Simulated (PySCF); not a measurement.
Molecule: SMILES C=C=CCF, C4H5F.

Numbering as in the mapped SMILES `[CH2:1]=[C:2]=[CH:3][CH2:4][F:5]`. Hydrogens are named by the atom that carries them.

Spin–spin couplings on one PBE0-D3(BJ)/def2-SVP geometry, PySCF 2.14, gas phase, non-relativistic, equivalent pairs averaged (spin–dipole term only in couplings to heteroatoms); isotopes ¹³C, ¹⁹F, ¹H; basis pcJ-1.

Question: How do the couplings (Hz) change with the functional? Times are CPU seconds on shared hosts with different chips, so compare them loosely.

Answer: 
```
functional  functions  ¹J(C4,F5)  ¹J(C1,H(C1))  ¹J(C3,H(C3))  ¹J(C4,H(C4))  ¹J(C2,C3)  ¹J(C1,C2)  ¹J(C3,C4)  core-s
       LDA        185     -252.7         138.5         134.6         119.2       89.5       87.8       34.5     8.6
       PBE        185     -265.2         164.5         159.5         143.2      101.5      100.6       46.0      12
       KT2        185     -262.3         178.2         171.8         152.5       88.1       87.1       36.6      13
     B3LYP        185     -240.5         180.2         174.9         156.8      111.0      110.4       54.5      16
      PBE0        185     -234.0         171.2         166.2         149.0      108.2      107.0       53.0      14
     B97-2        185     -227.8         163.5         157.9         142.4      106.4      106.0       51.7      14
 BHandHLYP        185     -199.0         196.6         190.4         169.8      126.1      125.4       67.1      16
 CAM-B3LYP        185     -223.5         178.0         172.5         154.4      109.7      108.7       54.7      20
```

Hardware for the timed runs behind this: one thread of Arm Neoverse V2 (where recorded). Some machines were shared with other jobs.
